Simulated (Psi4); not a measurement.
# BNH3Cl (SMILES NBCl): MP2/def2-SVP (density fitting, density fitting for correlation, sweep point 2)

Aim: the vertical singlet–triplet gap of BNH3Cl at MP2/def2-SVP (density fitting, density fitting for correlation, sweep point 2), from 2 runs. Input form: a Python script.

Program for the calculation: Psi4 1.11.

## 1. The molecule

The species is BNH3Cl (6 atoms), meant as a singlet with charge 0. SMILES: `NBCl`. Geometry: relaxed at PBE0-D4/def2-TZVP.

Bond lengths: N1–B2 1.383 Å, B2–Cl3 1.768 Å, N1–H4 1.005 Å, N1–H5 1.006 Å, B2–H6 1.191 Å. Angles: N1–B2–Cl3 119.7°, N1–B2–H6 121.5°, Cl3–B2–H6 118.8°, B2–N1–H4 122.2°, B2–N1–H5 123.2°, H4–N1–H5 114.7°.

## 2. The energy at MP2/def2-SVP (density fitting, density fitting for correlation, sweep point 2)

File job.py:

```python
import psi4

psi4.set_memory('1600 MB')
psi4.set_num_threads(1)
psi4.set_output_file('output.dat', False)

molecule = psi4.geometry("""
N     -0.74757565    -0.01473986    -1.24343979
B      0.69844278    -0.30027748     0.91406053
Cl     1.00136587     2.24745128     3.05379742
H     -0.96716183    -1.41597179    -2.50691068
H     -1.66031337     1.59587371    -1.67845474
H      1.75517762    -2.23346731     1.37401987
units au
symmetry c1
""")

psi4.set_options(dict(puream=True, scf_type='df', num_frozen_docc=7))

e_tot, wfn = psi4.energy("mp2/def2-SVP", molecule=molecule, return_wfn=True)
print(f'total energy {e_tot:.8f} hartree = {e_tot * 27.211386:.5f} eV')
for k, v in sorted(psi4.core.scalar_variables().items()):
    print(f'{k:45s} {v:18.10f}')
```

Run with:

```
python job.py
```

output.dat:

```text
Psi4 1.11 release

   => Loading Basis Set <=

    Name: DEF2-SVP
    Role: ORBITAL
    Keyword: BASIS

         ---------------------------------------------------------
                                   SCF
                              RHF Reference
                        1 Threads,   1525 MiB Core
         ---------------------------------------------------------

  ==> Geometry <==

    Molecular point group: c1
    Full point group: C1

    Geometry (in Bohr), charge = 0, multiplicity = 1:

       Center              X                  Y                   Z               Mass
    ------------   -----------------  -----------------  -----------------  -----------------
         N           -1.245292509021    -1.173524839805    -2.776748080038    14.003074004430
         B            0.200725920979    -1.459062459805    -0.619247760038    11.009305360000
         CL           0.503649010979     1.088666300195     1.520489129962    34.968852682000
         H           -1.464878689021    -2.574756769805    -4.040218970038     1.007825032230
         H           -2.158030229021     0.437088730195    -3.211763030038     1.007825032230
         H            1.257460760979    -3.392252289805    -0.159288420038     1.007825032230

  Running in c1 symmetry.

  Rotational constants: A =      1.72123  B =      0.18407  C =      0.16629 [cm^-1]
  Rotational constants: A =  51601.11511  B =   5518.26153  C =   4985.14630 [MHz]
  Nuclear repulsion =   85.398153575896458

  Charge       = 0
  Multiplicity = 1
  Electrons    = 32
  Nalpha       = 16
  Nbeta        = 16

  ==> Algorithm <==

  SCF Algorithm Type is DF.
  DIIS enabled.
  MOM disabled.
  Fractional occupation disabled.
  Guess Type is SAD.
  Energy threshold   = 1.00e-08
  Density threshold  = 1.00e-08
  Integral threshold = 1.00e-12

  ==> Primary Basis <==

  Basis Set: DEF2-SVP
    Blend: DEF2-SVP
    Number of shells: 29
    Number of basis functions: 61
    Number of Cartesian functions: 64
    Spherical Harmonics?: true
    Max angular momentum: 2

   => Loading Basis Set <=

    Name: (DEF2-SVP AUX)
    Role: JKFIT
    Keyword: DF_BASIS_SCF

  ==> Integral Setup <==

  DFHelper Memory: AOs need 0.011 GiB; user supplied 1.118 GiB.
  SCF_SUBTYPE=INCORE selected. In-core MEM_DF algorithm will be used.
  Using in-core AOs.

  ==> MemDFJK: Density-Fitted J/K Matrices <==

    J tasked:                   Yes
    K tasked:                   Yes
    wK tasked:                   No
    Memory [MiB]:              1144
    Algorithm:                 Core
    Schwarz Cutoff:           1E-12
    Mask sparsity (%):       0.5912
    Fitting Condition:        1E-10

   => Auxiliary Basis Set <=

  Basis Set: (DEF2-SVP AUX)
    Blend: DEF2-UNIVERSAL-JKFIT
    Number of shells: 106
    Number of basis functions: 334
    Number of Cartesian functions: 397
    Spherical Harmonics?: true
    Max angular momentum: 4

  Minimum eigenvalue in the overlap matrix is 1.2519385291E-02.
  Reciprocal condition number of the overlap matrix is 2.5521836020E-03.
    Using symmetric orthogonalization.

  ==> Pre-Iterations <==

  SCF Guess: Superposition of Atomic Densities via on-the-fly atomic UHF (no occupation information).

   -------------------------
    Irrep   Nso     Nmo
   -------------------------
     A         61      61
   -------------------------
    Total      61      61
   -------------------------

  ==> Iterations <==

                           Total Energy        Delta E     RMS |[F,P]|

   @DF-RHF iter SAD:  -539.66022277508080   -5.39660e+02   0.00000e+00
   @DF-RHF iter   1:  -540.19611404367174   -5.35891e-01   6.19588e-03 ADIIS/DIIS
   @DF-RHF iter   2:  -540.25095052468851   -5.48365e-02   3.13253e-03 ADIIS/DIIS
   @DF-RHF iter   3:  -540.26625772547459   -1.53072e-02   4.76168e-04 ADIIS/DIIS
   @DF-RHF iter   4:  -540.26695155576795   -6.93830e-04   1.09006e-04 ADIIS/DIIS
   @DF-RHF iter   5:  -540.26698987580710   -3.83200e-05   2.36909e-05 DIIS
   @DF-RHF iter   6:  -540.26699309948378   -3.22368e-06   6.44005e-06 DIIS
   @DF-RHF iter   7:  -540.26699336116940   -2.61686e-07   1.58203e-06 DIIS
   @DF-RHF iter   8:  -540.26699337657305   -1.54037e-08   2.41793e-07 DIIS
   @DF-RHF iter   9:  -540.26699337684931   -2.76259e-10   6.49366e-08 DIIS
   @DF-RHF iter  10:  -540.26699337686625   -1.69393e-11   2.19166e-08 DIIS
   @DF-RHF iter  11:  -540.26699337686841   -2.16005e-12   5.90699e-09 DIIS
  Energy and wave function converged.

  ==> Post-Iterations <==

    Orbital Energies [Eh]
    ---------------------

    Doubly Occupied:

       1A   -104.768751     2A    -15.569725     3A    -10.533227
       4A     -8.007847     5A     -8.005619     6A     -8.005330
       7A     -7.649545     8A     -1.167740     9A     -1.078519
      10A     -0.721226    11A     -0.699657    12A     -0.587731
      13A     -0.509708    14A     -0.490124    15A     -0.433298
      16A     -0.425570

    Virtual:

      17A      0.158559    18A      0.177907    19A      0.233333
      20A      0.263565    21A      0.298657    22A      0.342518
      23A      0.386041    24A      0.460563    25A      0.484257
      26A      0.698537    27A      0.776156    28A      0.798073
      29A      0.850872    30A      0.929519    31A      0.930633
      32A      0.980731    33A      1.025582    34A      1.046354
      35A      1.049965    36A      1.061524    37A      1.095171
      38A      1.176398    39A      1.188255    40A      1.264558
      41A      1.290053    42A      1.330314    43A      1.476875
      44A      1.500790    45A      1.566045    46A      1.709798
      47A      1.787998    48A      1.920108    49A      1.995467
      50A      2.073781    51A      2.082440    52A      2.158231
      53A      2.355553    54A      2.529098    55A      2.618691
      56A      2.922244    57A      2.935764    58A      2.955874
      59A      3.291233    60A      3.531225    61A      3.765710

    Final Occupation by Irrep:
              A
    DOCC [    16 ]
    NA   [    16 ]
    NB   [    16 ]

  @DF-RHF Final Energy:  -540.26699337686841

   => Energetics <=

    Nuclear Repulsion Energy =             85.3981535758964583
    One-Electron Energy =                -914.0230624005623667
    Two-Electron Energy =                 288.3579154477974953
    Total Energy =                       -540.2669933768684132

Computation Completed

Properties will be evaluated at   0.000000,   0.000000,   0.000000 [a0]

Properties computed using the SCF density matrix

 Multipole Moments:

 ------------------------------------------------------------------------------------
     Multipole            Electronic (a.u.)      Nuclear  (a.u.)        Total (a.u.)
 ------------------------------------------------------------------------------------

 L = 1.  Multiply by 2.5417464519 to convert [e a0] to [Debye]
 Dipole X            :          1.0611807           -1.5168329           -0.4556523
 Dipole Y            :          2.2177541           -2.5325794           -0.3148253
 Dipole Z            :          3.1547058           -4.0964306           -0.9417248
 Magnitude           :                                                    1.0925107

 ------------------------------------------------------------------------------------

	total time  =          1 seconds =       0.02 minutes

  //>>>>>>>>>>>>>>>>>>>>>>>>>>>>>>>>>>>//
  //               DFMP2               //
  //<<<<<<<<<<<<<<<<<<<<<<<<<<<<<<<<<<<//

   => Loading Basis Set <=

    Name: (DEF2-SVP AUX)
    Role: RIFIT
    Keyword: DF_BASIS_MP2

	 --------------------------------------------------------
	                          DF-MP2
	      2nd-Order Density-Fitted Moller-Plesset Theory
	              RMP2 Wavefunction,   1 Threads

	 --------------------------------------------------------

   => Auxiliary Basis Set <=

  Basis Set: (DEF2-SVP AUX)
    Blend: DEF2-SVP-RI
    Number of shells: 70
    Number of basis functions: 200
    Number of Cartesian functions: 228
    Spherical Harmonics?: true
    Max angular momentum: 3

	 --------------------------------------------------------
	                 NBF =    61, NAUX =   200
	 --------------------------------------------------------
	   CLASS    FOCC     OCC    AOCC    AVIR     VIR    FVIR
	   PAIRS       7      16       9      45      45       0
	 --------------------------------------------------------

	-----------------------------------------------------------
	 ==================> DF-MP2 Energies <====================
	-----------------------------------------------------------
	 Reference Energy          =    -540.2669933768684132 [Eh]
	 Singles Energy            =      -0.0000000000000000 [Eh]
	 Same-Spin Energy          =      -0.0969879879688996 [Eh]
	 Opposite-Spin Energy      =      -0.2932379185281330 [Eh]
	 Correlation Energy        =      -0.3902259064970326 [Eh]
	 Total Energy              =    -540.6572192833654071 [Eh]
	-----------------------------------------------------------
	 ================> DF-SCS-MP2 Energies <==================
	-----------------------------------------------------------
	 SCS Same-Spin Scale       =       0.3333333333333333 [-]
	 SCS Opposite-Spin Scale   =       1.2000000000000000 [-]
	 SCS Same-Spin Energy      =      -0.0323293293229665 [Eh]
	 SCS Opposite-Spin Energy  =      -0.3518855022337596 [Eh]
	 SCS Correlation Energy    =      -0.3842148315567262 [Eh]
	 SCS Total Energy          =    -540.6512082084251460 [Eh]
	-----------------------------------------------------------

	total time  =          0 seconds =       0.00 minutes
```

The script printed:

```text
total energy -540.65721928 hartree = -14712.03229 eV
CURRENT CORRELATION ENERGY                         -0.3902259065
CURRENT ENERGY                                   -540.6572192834
CURRENT REFERENCE ENERGY                         -540.2669933769
CUSTOM SCS-MP2 CORRELATION ENERGY                  -0.3842148316
CUSTOM SCS-MP2 TOTAL ENERGY                      -540.6512082084
DD SOLVATION ENERGY                                 0.0000000000
HF KINETIC ENERGY                                 539.8559848729
HF POTENTIAL ENERGY                             -1080.1229782498
HF TOTAL ENERGY                                  -540.2669933769
HF VIRIAL RATIO                                     2.0007613299
MP2 CORRELATION ENERGY                             -0.3902259065
MP2 DOUBLES ENERGY                                 -0.3902259065
MP2 OPPOSITE-SPIN CORRELATION ENERGY               -0.2932379185
MP2 SAME-SPIN CORRELATION ENERGY                   -0.0969879880
MP2 SINGLES ENERGY                                 -0.0000000000
MP2 TOTAL ENERGY                                 -540.6572192834
NUCLEAR REPULSION ENERGY                           85.3981535759
ONE-ELECTRON ENERGY                              -914.0230624006
PCM POLARIZATION ENERGY                             0.0000000000
PE ENERGY                                           0.0000000000
SCF ITERATION ENERGY                             -540.2669933769
SCF ITERATIONS                                     11.0000000000
SCF TOTAL ENERGY                                 -540.2669933769
SCS-MP2 CORRELATION ENERGY                         -0.3842148316
SCS-MP2 TOTAL ENERGY                             -540.6512082084
TWO-ELECTRON ENERGY                               288.3579154478
```

Wall time 1.6 s (1 thread of Intel Xeon Platinum 8559C (Emerald Rapids), shared host); peak memory 0.19 GiB.

(Continued in part 2 of 2.)
